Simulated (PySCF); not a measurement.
Donors bound to B(CH3)3. Gas-phase values, no solvent. One relaxed conformer stands for each flexible species; it need not be the lowest. Strings in code marks are SMILES.

Quantity: electronic binding energy of the ligand (relaxed singlet parts, no counterpoise or zero-point term), in kcal/mol.

Case: N(CH3)3: [B(CH3)3(N(CH3)3)]. The other species in the difference include `CB(C)C` (neutral, multiplicity 1). Geometry of [B(CH3)3(N(CH3)3)] (neutral, multiplicity 1, Å):

```xyz
26

B      0.0395     0.0308    -0.0546
C      0.5933     1.5008     0.3630
H      0.9842     1.9801    -0.5518
H      1.4336     1.4896     1.0799
H     -0.1708     2.1963     0.7571
C      1.2480    -0.9991    -0.4026
H      1.9396    -1.2116     0.4336
H      1.8684    -0.5298    -1.1863
H      0.9208    -1.9690    -0.8178
C     -1.0566     0.1107    -1.2524
H     -1.5810    -0.8375    -1.4734
H     -0.5166     0.3720    -2.1794
H     -1.8255     0.8926    -1.1207
C     -2.0780     0.0909     1.5810
N     -0.8011    -0.6250     1.3674
C      0.0394    -0.4683     2.5747
C     -1.0893    -2.0628     1.1721
H     -2.5555    -0.2505     2.5147
H     -2.7516    -0.0997     0.7391
H     -1.8859     1.1683     1.6416
H      1.0213    -0.9212     2.3960
H     -0.4394    -0.9577     3.4393
H      0.1768     0.5961     2.7914
H     -1.6923    -2.4486     2.0110
H     -1.6386    -2.1998     0.2336
H     -0.1494    -2.6215     1.1147
```

**Question.** Predict the electronic binding energy of the ligand (relaxed singlet parts, no counterpoise or zero-point term) from PBE-D3(BJ)/def2-TZVP // B3LYP-D3(BJ)/def2-SVP (PySCF).

**Answer.** 18.4 kcal/mol.
